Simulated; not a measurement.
Job for the program: R-CCSD(T)/aug-cc-pVDZ on C2H6O (SMILES CCO) with ghost functions, monomers drawn apart or pushed together.

Input:
```yaml
crystal:
  periodic: [false, false, false]
  atoms:
    - {symbol: C, position_ang: [-1.29750205, 0.46010674, 3.33008638]}
    - {symbol: C, position_ang: [-0.26321469, -0.64638753, 3.24859460]}
    - {symbol: O, position_ang: [0.91435609, -0.24926675, 2.52885910]}
    - {symbol: H, position_ang: [-2.18854673, 0.10791264, 3.85457804]}
    - {symbol: H, position_ang: [-1.58702512, 0.78686628, 2.33102890]}
    - {symbol: H, position_ang: [-0.90809319, 1.32088928, 3.88095607]}
    - {symbol: H, position_ang: [0.01869833, -0.99693700, 4.24705102]}
    - {symbol: H, position_ang: [-0.65552954, -1.49913734, 2.69479551]}
    - {symbol: H, position_ang: [1.29371156, 0.52454037, 2.96083606]}
basis:
  gaussian:
    orbitals: aug-cc-pVDZ
    ghost_atoms:
      - {symbol: O, position_ang: [-0.21921492, 0.30778628, 0.17249084]}
      - {symbol: H, position_ang: [0.30394542, 0.10224478, 0.96662942]}
      - {symbol: H, position_ang: [0.12508768, -0.26414696, -0.51973432]}
magnetization: {spin_polarized: false}
correlation: {method: ccsd_t, electrons: outside_noble_gas}
scf: {lower_state_search: off}
```

The head of its log:

```
WARN dft: RAYON_NUM_THREADS=1 ignored (pool sized by the plan → 1); use --threads N
Functional definition: HF
these checks for a lower state are left out or cut short: stability, starts, cluster_reference, orbital_swaps, neighbouring_geometries, increment
integrals: 0.52 GiB planned
1493 factors; integrals over basis functions are off by at most 7.5e-4 eV
mean field: 0.41 GiB planned
mean field evaluation 1: about -4190.3714 eV, gradient 3.6e1 eV
mean field evaluation 2: about -4190.3717 eV, gradient 3.6e1 eV
mean field evaluation 4: about -4193.3868 eV, gradient 3.6e0 eV
mean field evaluation 8: about -4193.4260 eV, gradient 1.8e-4 eV
mean field -4193.42601866 eV, -154.1055637795 hartree, gradient 2.1e-6 eV, S^2 0.000000; 0 other end points of the search recorded, 0 dependent functions left out
3 core orbitals not correlated
reference -4193.42601866 eV, -154.1055637795 hartree; 10, 10 occupied and 151, 151 virtual orbitals, 1493 factors
```

**Question.** Predict the final total energy.

**Answer.** -154.6668 hartree (reference determinant -154.1056, T1 diagnostic 0.011).
